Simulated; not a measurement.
**CH2F2: levels of theory**

Aim: for CH2F2, compare levels of theory; the runs are relaxing the atoms, batch in weak fields and harmonic vibrations.

Method: Hartree-Fock, Gaussian basis def2-SVP, and further levels as typed in the inputs.

**1. The structure to begin with**

Bond lengths: F1–C2 1.354 Å, C2–F3 1.354 Å, C2–H4 1.092 Å, C2–H5 1.092 Å. Angles: F1–C2–F3 107.1°, F1–C2–H4 109.5°, F1–C2–H5 109.5°, F3–C2–H4 109.5°, F3–C2–H5 109.5°, H4–C2–H5 111.5°.

As a file:

```xyz
5

F    -1.0620    0.7650   -0.0624
C    -0.0027   -0.0760    0.0022
F     1.1132    0.6909    0.0201
H    -0.0575   -0.6625    0.9215
H     0.0090   -0.7173   -0.8814
```

**2. Relaxing the atoms: CH2F2**

Contents of input.yaml:

```yaml
relax:
  f_tol: 0.001
  max_steps: 200
crystal:
  periodic: [false, false, false]
  atoms:
    - { symbol: F, position_ang: [-1.062, 0.76498, -0.06243] }
    - { symbol: C, position_ang: [-0.00267, -0.07599, 0.00221] }
    - { symbol: F, position_ang: [1.11321, 0.69086, 0.02008] }
    - { symbol: H, position_ang: [-0.05753, -0.66253, 0.9215] }
    - { symbol: H, position_ang: [0.00899, -0.71732, -0.88136] }
basis:
  gaussian: { orbitals: def2-SVP }
hamiltonian:
  xc: hf
```

Command:

```console
> dft run input.yaml --threads 4 --pin off --max-ram 14336MiB --backend cpu --events-out ev --progress --plain --runs-dir out
```

Standard output (excerpt; [...] marks lines left out):

```text
Warning: RAYON_NUM_THREADS=4 ignored (pool sized by the plan → 4); use --threads N
[...]
Functional definition: HF
[...]
555 factors; integrals over basis functions are off by at most 2.4e-4 eV
[...]
mean field -6468.42749282 eV, -237.7103259035 hartree, gradient 1.9e-5 eV, S^2 0.000000; 0 other end points of the search recorded, 0 dependent functions left out
[...]
reference -6468.42749282 eV, -237.7103259035 hartree; 13, 13 occupied and 39, 39 virtual orbitals, 555 factors
relax step   1: F+E_penalty+E_count = -6468.42749282 eV  Δ(F+E_penalty+E_count) = +0.000e0 eV  max|allowed force component| = 1.193e0 eV/Å  Δτ_max = 0.0000 Å  (30 SCF iters, accepted)
[...]
mean field -6468.46143793 eV, -237.7115733634 hartree, gradient 6.4e-6 eV, S^2 0.000000; 1 other end points of the search recorded, 0 dependent functions left out
[...]
reference -6468.46143793 eV, -237.7115733634 hartree; 13, 13 occupied and 39, 39 virtual orbitals, 555 factors
Total energy: -6468.46143793 eV, -237.7115733634 hartree
Atom 0 at    -1.054484     0.744418    -0.061528 Å, force     0.000054    -0.000009     0.000002 eV/Å
Atom 1 at    -0.002357    -0.066992     0.001948 Å, force    -0.000001    -0.000016     0.000000 eV/Å
Atom 2 at     1.104270     0.670861     0.020358 Å, force    -0.000054    -0.000006    -0.000002 eV/Å
Atom 3 at    -0.056947    -0.646771     0.920286 Å, force    -0.000002     0.000018     0.000081 eV/Å
Atom 4 at     0.009517    -0.701516    -0.881065 Å, force     0.000004     0.000013    -0.000082 eV/Å
Dipole moment:    -0.015741    -0.447486     0.013018 e Å
```

Wall time 1.6 s (4 threads of Arm Neoverse V1, shared host); peak memory 0.096 GiB.

Relaxation path:

| step | E - E(step 1) (eV) | largest force component (eV/Å) |
| --- | --- | --- |
| 1 | 0.0000 | 1.1932 |
| 2 | -0.0303 | 0.5180 |
| 3 | -0.0339 | 0.0296 |
| 4 | -0.0339 | 0.0060 |
| 5 | -0.0339 | 0.0012 |
| 6 | -0.0339 | 0.0001 |

Step 1 is the start.

Before: Bond lengths: F1–C2 1.354 Å, C2–F3 1.354 Å, C2–H4 1.092 Å, C2–H5 1.092 Å. Angles: F1–C2–F3 107.1°, F1–C2–H4 109.5°, F1–C2–H5 109.5°, F3–C2–H4 109.5°, F3–C2–H5 109.5°, H4–C2–H5 111.5°.

After: Bond lengths: F1–C2 1.330 Å, C2–F3 1.330 Å, C2–H4 1.087 Å, C2–H5 1.087 Å. Angles: F1–C2–F3 108.7°, F1–C2–H4 109.0°, F1–C2–H5 109.0°, F3–C2–H4 109.0°, F3–C2–H5 109.0°, H4–C2–H5 112.0°.

**3. Batch in weak fields**

It takes final geometries of earlier steps.

Contents of input.yaml:

```yaml
hamiltonian:
  xc: hf
batch:
  members: [f0p.yaml, f0m.yaml, f1p.yaml, f1m.yaml, f2p.yaml, f2m.yaml]
output:
  forces: true
scf:
  lower_state_search: "off"
# f0m.yaml, one of 6 members:
crystal:
  periodic: [false, false, false]
  atoms:
    - { symbol: F, position_ang: [-1.05448427, 0.74441843, -0.06152779] }
    - { symbol: C, position_ang: [-0.00235658, -0.06699215, 0.00194805] }
    - { symbol: F, position_ang: [1.10427022, 0.67086093, 0.02035795] }
    - { symbol: H, position_ang: [-0.05694685, -0.64677147, 0.92028649] }
    - { symbol: H, position_ang: [0.00951748, -0.70151574, -0.8810647] }
basis:
  gaussian:
    orbitals: def2-SVP
    point_charges:
      - { charge: 2.500062, position_ang: [60.0, 0.0, 0.0] }
      - { charge: -2.500062, position_ang: [-60.0, 0.0, 0.0] }
```

Command:

```console
> dft run input.yaml --threads 4 --pin off --max-ram 14336MiB --backend cpu --events-out ev --progress --plain --runs-dir out
```

Standard output (excerpt; [...] marks lines left out):

```text
Warning: RAYON_NUM_THREADS=4 ignored (pool sized by the plan → 4); use --threads N
[...]
[... 1 set-up line as earlier in the session ...]
[...]
Member 2: Total energy: -6468.45246988 eV, -237.7112437936 hartree
Member 2: Atom 0 at    -1.054484     0.744418    -0.061528 Å, force     0.006040    -0.012992     0.000382 eV/Å
Member 2: Atom 1 at    -0.002357    -0.066992     0.001948 Å, force    -0.000251     0.026591    -0.000234 eV/Å
[...]
Member 5: Atom 2 at     1.104270     0.670861     0.020358 Å, force     0.000149     0.000109     0.006946 eV/Å
Member 5: Atom 3 at    -0.056947    -0.646771     0.920286 Å, force    -0.000096    -0.000569     0.002536 eV/Å
Member 5: Atom 4 at     0.009517    -0.701516    -0.881065 Å, force    -0.000052     0.000668     0.002281 eV/Å
Member 5: Dipole moment:    -0.015740    -0.447487     0.010630 e Å
Member 5: Checks for a lower state left out: stability, starts, cluster_reference, orbital_swaps, neighbouring_geometries, increment
```

Run time: 0.56 s. Hardware: 4 threads of Arm Neoverse V1, shared host; peak memory 0.14 GiB.

**4. Harmonic vibrations**

It takes the final geometry of step 3.

Contents of input.yaml:

```yaml
crystal:
  periodic: [false, false, false]
  atoms:
    - { symbol: F, position_ang: [-1.05448427, 0.74441843, -0.06152779] }
    - { symbol: C, position_ang: [-0.00235658, -0.06699215, 0.00194805] }
    - { symbol: F, position_ang: [1.10427022, 0.67086093, 0.02035795] }
    - { symbol: H, position_ang: [-0.05694685, -0.64677147, 0.92028649] }
    - { symbol: H, position_ang: [0.00951748, -0.70151574, -0.8810647] }
basis:
  gaussian: { orbitals: def2-SVP }
hamiltonian:
  xc: hf
phonons: {}
```

Command:

```console
> dft run input.yaml --threads 4 --pin off --max-ram 14336MiB --backend cpu --events-out ev --progress --plain --runs-dir out
```

Standard output (excerpt; [...] marks lines left out):

```text
Warning: RAYON_NUM_THREADS=4 ignored (pool sized by the plan → 4); use --threads N
[...]
[... 1 set-up line as earlier in the session ...]
[...]
555 factors; integrals over basis functions are off by at most 2.0e-4 eV
[...]
mean field -6468.46143792 eV, -237.7115733629 hartree, gradient 1.9e-5 eV, S^2 0.000000; 0 other end points of the search recorded, 0 dependent functions left out
[...]
reference -6468.46143792 eV, -237.7115733629 hartree; 13, 13 occupied and 39, 39 virtual orbitals, 555 factors
[...]
Atom 1 at    -0.002357    -0.066992     0.001948 Å, force    -0.000001    -0.000015     0.000000 eV/Å
Atom 2 at     1.104270     0.670861     0.020358 Å, force    -0.000055    -0.000006    -0.000002 eV/Å
Atom 3 at    -0.056947    -0.646771     0.920286 Å, force    -0.000002     0.000018     0.000081 eV/Å
Atom 4 at     0.009517    -0.701516    -0.881065 Å, force     0.000004     0.000013    -0.000082 eV/Å
Dipole moment:    -0.015741    -0.447486     0.013018 e Å
Vibrations: 588.85 1248.53 1264.32 1295.67 1403.41 1621.98 1674.90 3261.38 3343.75 cm⁻¹, zero-point energy 0.973450 eV
```

Wall time 1.2 s (4 threads of Arm Neoverse V1, shared host); peak memory 0.084 GiB.

Harmonic frequencies from the force constants, with rigid motions projected out (i: imaginary):

```csv
mode,cm⁻¹,IR (km/mol)
1,589,8.3
2,1249,149.5
3,1265,264.5
4,1296,35.0
5,1404,0.0
6,1622,56.9
7,1675,6.1
8,3262,51.7
9,3344,58.4
```

**5. Relaxing the atoms: PBE, Gaussian basis def2-SVP**

Contents of input.yaml:

```yaml
relax:
  f_tol: 0.001
  max_steps: 200
crystal:
  periodic: [false, false, false]
  atoms:
    - { symbol: F, position_ang: [-1.062, 0.76498, -0.06243] }
    - { symbol: C, position_ang: [-0.00267, -0.07599, 0.00221] }
    - { symbol: F, position_ang: [1.11321, 0.69086, 0.02008] }
    - { symbol: H, position_ang: [-0.05753, -0.66253, 0.9215] }
    - { symbol: H, position_ang: [0.00899, -0.71732, -0.88136] }
basis:
  gaussian: { orbitals: def2-SVP }
hamiltonian:
  xc: pbe
```

Command:

```console
> dft run input.yaml --threads 4 --pin off --max-ram 14336MiB --backend cpu --events-out ev --progress --plain --runs-dir out
```

Standard output (excerpt; [...] marks lines left out):

```text
Warning: RAYON_NUM_THREADS=4 ignored (pool sized by the plan → 4); use --threads N
[...]
Functional definition: PBE
[...]
570 factors; their error is unknown
[...]
mean field -6491.41078363 eV, -238.5549462620 hartree, gradient 4.7e-6 eV, S^2 0.000000; 0 other end points of the search recorded, 0 dependent functions left out
[...]
reference -6491.41079998 eV, -238.5549468630 hartree; 13, 13 occupied and 39, 39 virtual orbitals, 570 factors
[...]
Atom 0 at    -1.083700     0.758818    -0.063043 Å, force     0.000488     0.000087     0.000015 eV/Å
Atom 1 at    -0.002217    -0.063013     0.001832 Å, force     0.000002     0.000065    -0.000002 eV/Å
Atom 2 at     1.134428     0.683238     0.021094 Å, force    -0.000477     0.000124    -0.000021 eV/Å
Atom 3 at    -0.058254    -0.661518     0.941501 Å, force    -0.000024    -0.000124     0.000483 eV/Å
Atom 4 at     0.009743    -0.717524    -0.901385 Å, force     0.000011    -0.000153    -0.000475 eV/Å
Dipole moment:    -0.012017    -0.341616     0.009938 e Å
```

Wall time 2.1 s (4 threads of Arm Neoverse V1, shared host); peak memory 0.1 GiB.

Relaxation path:

| step | E - E(step 1) (eV) | largest force component (eV/Å) |
| --- | --- | --- |
| 1 | 0.0000 | 0.9274 |
| 2 | -0.0272 | 0.2544 |
| 3 | -0.0298 | 0.0082 |
| 4 | -0.0298 | 0.0023 |
| 5 | -0.0298 | 0.0005 |

Step 1 is the start.

Before: Bond lengths: F1–C2 1.354 Å, C2–F3 1.354 Å, C2–H4 1.092 Å, C2–H5 1.092 Å. Angles: F1–C2–F3 107.1°, F1–C2–H4 109.5°, F1–C2–H5 109.5°, F3–C2–H4 109.5°, F3–C2–H5 109.5°, H4–C2–H5 111.5°.

After: Bond lengths: F1–C2 1.360 Å, C2–F3 1.360 Å, C2–H4 1.115 Å, C2–H5 1.115 Å. Angles: F1–C2–F3 109.5°, F1–C2–H4 108.9°, F1–C2–H5 108.9°, F3–C2–H4 108.9°, F3–C2–H5 108.9°, H4–C2–H5 111.6°.

**6. Batch in weak fields**

It takes final geometries of earlier steps.

Contents of input.yaml:

```yaml
hamiltonian:
  xc: pbe
batch:
  members: [f0p.yaml, f0m.yaml, f1p.yaml, f1m.yaml, f2p.yaml, f2m.yaml]
output:
  forces: true
scf:
  lower_state_search: "off"
# f0m.yaml, one of 6 members:
crystal:
  periodic: [false, false, false]
  atoms:
    - { symbol: F, position_ang: [-1.08369982, 0.75881834, -0.06304342] }
    - { symbol: C, position_ang: [-0.00221669, -0.06301334, 0.00183242] }
    - { symbol: F, position_ang: [1.13442761, 0.68323754, 0.0210945] }
    - { symbol: H, position_ang: [-0.05825394, -0.66151808, 0.94150109] }
    - { symbol: H, position_ang: [0.00974285, -0.71752446, -0.90138459] }
basis:
  gaussian:
    orbitals: def2-SVP
    point_charges:
      - { charge: 2.500062, position_ang: [60.0, 0.0, 0.0] }
      - { charge: -2.500062, position_ang: [-60.0, 0.0, 0.0] }
```

Command:

```console
> dft run input.yaml --threads 4 --pin off --max-ram 14336MiB --backend cpu --events-out ev --progress --plain --runs-dir out
```

Standard output (excerpt; [...] marks lines left out):

```text
Warning: RAYON_NUM_THREADS=4 ignored (pool sized by the plan → 4); use --threads N
[...]
[... 1 set-up line as earlier in the session ...]
[...]
Member 0: Total energy: -6491.44040918 eV, -238.5560349810 hartree
Member 0: Atom 0 at    -1.083700     0.758818    -0.063043 Å, force    -0.013904     0.007414    -0.000565 eV/Å
Member 0: Atom 1 at    -0.002217    -0.063013     0.001832 Å, force     0.030371    -0.000225     0.000553 eV/Å
[...]
Member 5: Atom 2 at     1.134428     0.683238     0.021094 Å, force    -0.000265     0.000248     0.005112 eV/Å
Member 5: Atom 3 at    -0.058254    -0.661518     0.941501 Å, force    -0.000151    -0.001241     0.003279 eV/Å
Member 5: Atom 4 at     0.009743    -0.717524    -0.901385 Å, force    -0.000033     0.001044     0.002068 eV/Å
Member 5: Dipole moment:    -0.012019    -0.341614     0.007198 e Å
Member 5: Checks for a lower state left out: stability, starts, cluster_reference, orbital_swaps, neighbouring_geometries, increment
```

Wall time 1.2 s (4 threads of Arm Neoverse V1, shared host); peak memory 0.17 GiB.

**7. Harmonic vibrations**

It takes the final geometry of step 6.

Contents of input.yaml:

```yaml
crystal:
  periodic: [false, false, false]
  atoms:
    - { symbol: F, position_ang: [-1.08369982, 0.75881834, -0.06304342] }
    - { symbol: C, position_ang: [-0.00221669, -0.06301334, 0.00183242] }
    - { symbol: F, position_ang: [1.13442761, 0.68323754, 0.0210945] }
    - { symbol: H, position_ang: [-0.05825394, -0.66151808, 0.94150109] }
    - { symbol: H, position_ang: [0.00974285, -0.71752446, -0.90138459] }
basis:
  gaussian: { orbitals: def2-SVP }
hamiltonian:
  xc: pbe
phonons: {}
```

Command:

```console
> dft run input.yaml --threads 4 --pin off --max-ram 14336MiB --backend cpu --events-out ev --progress --plain --runs-dir out
```

Standard output (excerpt; [...] marks lines left out):

```text
Warning: RAYON_NUM_THREADS=4 ignored (pool sized by the plan → 4); use --threads N
[...]
[... 1 set-up line as earlier in the session ...]
[...]
570 factors; their error is unknown
[...]
mean field -6491.44060542 eV, -238.5560421926 hartree, gradient 5.1e-6 eV, S^2 0.000000; 0 other end points of the search recorded, 0 dependent functions left out
[...]
reference -6491.44062184 eV, -238.5560427961 hartree; 13, 13 occupied and 39, 39 virtual orbitals, 570 factors
[...]
570 factors; their error is unknown
[...]
Atom 1 at    -0.002217    -0.063013     0.001832 Å, force     0.000002     0.000065    -0.000002 eV/Å
Atom 2 at     1.134428     0.683238     0.021094 Å, force    -0.000479     0.000123    -0.000021 eV/Å
Atom 3 at    -0.058254    -0.661518     0.941501 Å, force    -0.000023    -0.000124     0.000483 eV/Å
Atom 4 at     0.009743    -0.717524    -0.901385 Å, force     0.000013    -0.000153    -0.000475 eV/Å
Dipole moment:    -0.012017    -0.341616     0.009938 e Å
Vibrations: 520.61 1101.04 1110.28 1145.79 1219.19 1424.17 1463.52 2936.85 3002.92 cm⁻¹, zero-point energy 0.863202 eV
```

Wall time 1.9 s (4 threads of Arm Neoverse V1, shared host); peak memory 0.095 GiB.

Harmonic frequencies from the force constants, with rigid motions projected out (i: imaginary):

```csv
mode,cm⁻¹,IR (km/mol)
1,521,3.8
2,1101,217.5
3,1111,97.4
4,1146,17.8
5,1219,0.0
6,1424,38.5
7,1464,3.0
8,2937,56.6
9,3003,67.7
```

**8. Relaxing the atoms: LDA, Gaussian basis def2-TZVPP**

Contents of input.yaml:

```yaml
relax:
  f_tol: 0.001
  max_steps: 200
crystal:
  periodic: [false, false, false]
  atoms:
    - { symbol: F, position_ang: [-1.062, 0.76498, -0.06243] }
    - { symbol: C, position_ang: [-0.00267, -0.07599, 0.00221] }
    - { symbol: F, position_ang: [1.11321, 0.69086, 0.02008] }
    - { symbol: H, position_ang: [-0.05753, -0.66253, 0.9215] }
    - { symbol: H, position_ang: [0.00899, -0.71732, -0.88136] }
basis:
  gaussian: { orbitals: def2-TZVPP }
hamiltonian:
  xc: lda
```

Command:

```console
> dft run input.yaml --threads 4 --pin off --max-ram 14336MiB --backend cpu --events-out ev --progress --plain --runs-dir out
```

Standard output (excerpt; [...] marks lines left out):

```text
Warning: RAYON_NUM_THREADS=4 ignored (pool sized by the plan → 4); use --threads N
[...]
Functional definition: SPW92
[...]
610 factors; their error is unknown
[...]
mean field -6461.46291489 eV, -237.4543823853 hartree, gradient 2.3e-5 eV, S^2 0.000000; 0 other end points of the search recorded, 0 dependent functions left out
[...]
reference -6461.46293648 eV, -237.4543831789 hartree; 13, 13 occupied and 108, 108 virtual orbitals, 610 factors
[...]
Atom 0 at    -1.069630     0.753302    -0.062357 Å, force    -0.000199     0.000171    -0.000013 eV/Å
Atom 1 at    -0.002473    -0.070293     0.002044 Å, force    -0.000010    -0.000147     0.000004 eV/Å
Atom 2 at     1.120003     0.678692     0.020700 Å, force     0.000214     0.000158     0.000003 eV/Å
Atom 3 at    -0.057912    -0.652878     0.940242 Å, force    -0.000004    -0.000089     0.000038 eV/Å
Atom 4 at     0.010011    -0.708823    -0.900630 Å, force    -0.000001    -0.000092    -0.000033 eV/Å
Dipole moment:    -0.012916    -0.367181     0.010682 e Å
```

It took 2.2 s on 4 threads of Arm Neoverse V1, shared host; peak memory 0.15 GiB.

Step by step:

| step | E - E(step 1) (eV) | largest force component (eV/Å) |
| --- | --- | --- |
| 1 | 0.0000 | 0.7699 |
| 2 | -0.0110 | 0.2835 |
| 3 | -0.0124 | 0.0167 |
| 4 | -0.0124 | 0.0025 |
| 5 | -0.0124 | 0.0002 |

Step 1 is the start.

Before: Bond lengths: F1–C2 1.354 Å, C2–F3 1.354 Å, C2–H4 1.092 Å, C2–H5 1.092 Å. Angles: F1–C2–F3 107.1°, F1–C2–H4 109.5°, F1–C2–H5 109.5°, F3–C2–H4 109.5°, F3–C2–H5 109.5°, H4–C2–H5 111.5°.

After: Bond lengths: F1–C2 1.350 Å, C2–F3 1.350 Å, C2–H4 1.106 Å, C2–H5 1.106 Å. Angles: F1–C2–F3 108.6°, F1–C2–H4 108.8°, F1–C2–H5 108.8°, F3–C2–H4 108.8°, F3–C2–H5 108.8°, H4–C2–H5 112.9°.

**9. Batch in weak fields**

It takes final geometries of earlier steps.

Contents of input.yaml:

```yaml
hamiltonian:
  xc: lda
batch:
  members: [f0p.yaml, f0m.yaml, f1p.yaml, f1m.yaml, f2p.yaml, f2m.yaml]
output:
  forces: true
scf:
  lower_state_search: "off"
# f0m.yaml, one of 6 members:
crystal:
  periodic: [false, false, false]
  atoms:
    - { symbol: F, position_ang: [-1.06962954, 0.7533018, -0.06235663] }
    - { symbol: C, position_ang: [-0.00247261, -0.07029336, 0.00204419] }
    - { symbol: F, position_ang: [1.12000347, 0.67869218, 0.02070042] }
    - { symbol: H, position_ang: [-0.0579119, -0.65287772, 0.9402417] }
    - { symbol: H, position_ang: [0.01001058, -0.7088229, -0.90062969] }
basis:
  gaussian:
    orbitals: def2-TZVPP
    point_charges:
      - { charge: 2.500062, position_ang: [60.0, 0.0, 0.0] }
      - { charge: -2.500062, position_ang: [-60.0, 0.0, 0.0] }
```

Command:

```console
> dft run input.yaml --threads 4 --pin off --max-ram 14336MiB --backend cpu --events-out ev --progress --plain --runs-dir out
```

Standard output (excerpt; [...] marks lines left out):

```text
Warning: RAYON_NUM_THREADS=4 ignored (pool sized by the plan → 4); use --threads N
[...]
[... 1 set-up line as earlier in the session ...]
[...]
Member 0: Total energy: -6461.47507580 eV, -237.4548292905 hartree
Member 0: Atom 0 at    -1.069630     0.753302    -0.062357 Å, force    -0.015142     0.008248    -0.000637 eV/Å
Member 0: Atom 1 at    -0.002473    -0.070293     0.002044 Å, force     0.029995    -0.000473     0.000616 eV/Å
[...]
Member 4: Atom 2 at     1.120003     0.678692     0.020700 Å, force    -0.000032     0.000001    -0.005145 eV/Å
Member 4: Atom 3 at    -0.057912    -0.652878     0.940242 Å, force     0.000105     0.000593    -0.001753 eV/Å
Member 4: Atom 4 at     0.010011    -0.708823    -0.900630 Å, force     0.000047    -0.000884    -0.001691 eV/Å
Member 4: Dipole moment:    -0.012905    -0.367184     0.013953 e Å
Member 4: Checks for a lower state left out: stability, starts, cluster_reference, orbital_swaps, neighbouring_geometries, increment
```

Run time: 2.2 s. Hardware: 4 threads of Arm Neoverse V1, shared host; peak memory 0.23 GiB.

**10. Harmonic vibrations**

It takes the final geometry of step 9.

Contents of input.yaml:

```yaml
crystal:
  periodic: [false, false, false]
  atoms:
    - { symbol: F, position_ang: [-1.06962954, 0.7533018, -0.06235663] }
    - { symbol: C, position_ang: [-0.00247261, -0.07029336, 0.00204419] }
    - { symbol: F, position_ang: [1.12000347, 0.67869218, 0.02070042] }
    - { symbol: H, position_ang: [-0.0579119, -0.65287772, 0.9402417] }
    - { symbol: H, position_ang: [0.01001058, -0.7088229, -0.90062969] }
basis:
  gaussian: { orbitals: def2-TZVPP }
hamiltonian:
  xc: lda
phonons: {}
```

Command:

```console
> dft run input.yaml --threads 4 --pin off --max-ram 14336MiB --backend cpu --events-out ev --progress --plain --runs-dir out
```

Standard output (excerpt; [...] marks lines left out):

```text
Warning: RAYON_NUM_THREADS=4 ignored (pool sized by the plan → 4); use --threads N
[...]
[... 1 set-up line as earlier in the session ...]
[...]
610 factors; their error is unknown
[...]
mean field -6461.47527695 eV, -237.4548366827 hartree, gradient 2.6e-5 eV, S^2 0.000000; 0 other end points of the search recorded, 0 dependent functions left out
[...]
reference -6461.47529871 eV, -237.4548374823 hartree; 13, 13 occupied and 108, 108 virtual orbitals, 610 factors
[...]
Atom 1 at    -0.002473    -0.070293     0.002044 Å, force    -0.000005    -0.000146     0.000004 eV/Å
Atom 2 at     1.120003     0.678692     0.020700 Å, force     0.000212     0.000157     0.000003 eV/Å
Atom 3 at    -0.057912    -0.652878     0.940242 Å, force    -0.000005    -0.000090     0.000039 eV/Å
Atom 4 at     0.010011    -0.708823    -0.900630 Å, force    -0.000002    -0.000092    -0.000033 eV/Å
Dipole moment:    -0.012917    -0.367181     0.010682 e Å
Vibrations: 522.98 1100.24 1126.51 1140.72 1212.16 1384.92 1449.47 2935.88 3001.53 cm⁻¹, zero-point energy 0.860104 eV
```

Run time: 2.8 s. Hardware: 4 threads of Arm Neoverse V1, shared host; peak memory 0.11 GiB.

Harmonic frequencies from the force constants, with rigid motions projected out (i: imaginary):

```csv
mode,cm⁻¹,IR (km/mol)
1,523,4.2
2,1101,245.8
3,1127,96.7
4,1141,14.5
5,1212,0.0
6,1385,12.7
7,1450,0.1
8,2936,42.9
9,3002,35.3
```

[end of part 1 of 2]
